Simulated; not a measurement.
Isomers of C₄H₇Cl, relaxed with PBE0-D4/def2-TZVP; electronic energies, one conformer each and not always the lowest. Functionals use def2-TZVPP; CBS adds triple-zeta CCSD(T) − MP2 to the MP2 limit of def2-TZVPP and def2-QZVPP.

(1) Order them by energy at frozen-core CCSD(T)/CBS, lowest first. (Estimate.)
A. `C=CC(C)Cl`
B. `CC(C)=CCl`
C. `CC/C=C\Cl`

(2) How do ωB97M-V, HF/CBS(def2), B3LYP-D4, MP2/CBS(def2) place them (kJ/mol, against `CC(C)=CCl`)? (An estimate is asked.)

Answers

(1) B (0.0 kJ/mol), A (8.9 kJ/mol), C (14.1 kJ/mol).

(2) The calculation gave: 
```tsv
isomer	ωB97M-V	HF/CBS(def2)	B3LYP-D4	MP2/CBS(def2)
`CC/C=C\Cl`	14.8	10.3	14.9	15.9
`C=CC(C)Cl`	11.9	3.1	13.2	11.4
```

B3LYP here is the variant with VWN-RPA as its local correlation; programs differ in this.

Wall-clock times of runs on species here: CCSD(T)/def2-TZVPP single point (3 runs), 2.8 to 3.5 min each. They ran on 4 threads of Arm Neoverse V1 or Arm Neoverse V2. Shared hosts; development build.
